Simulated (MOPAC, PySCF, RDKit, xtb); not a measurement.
Complex: H2O (SMILES O) (first 3 atoms) with H2O (SMILES O); geometry from B3LYP-D3(BJ)/def2-TZVP, rigid monomers moved along the line of their centres of mass till O1···H5 is 1.74 Å.
(charge 0, multiplicity 1):
```xyz
6

O     -0.09234     0.24595     0.60455
H      0.77792     0.27314     0.19175
H     -0.55069    -0.49809     0.19859
O      0.24902    -0.33352     3.22305
H      0.08882    -0.05747     2.30636
H     -0.14665     0.35195     3.76922
```

Counterpoise-corrected where a basis set is named; no monomer relaxation. Rows marked so take none. RDKit's UFF carries no charges.

Rows in 6-31G* carry no dispersion term and start afresh at each structure (6-31G* with six Cartesian d functions). The state that PM6 reach isn't checked.

The values were computed with MOPAC for PM6 (differences of heats of formation); PySCF for 6-31G* rows; RDKit for the force fields; xtb for the GFN methods. 

One of these levels gives -4.58 kcal/mol for the interaction energy. Name it.
A. PM6
B. BP86/6-31G* (no counterpoise)
C. UFF
D. GFN-FF

D, GFN-FF. The others give 69.50 (UFF), -3.75 (PM6), -6.56 (BP86/6-31G* (no counterpoise))
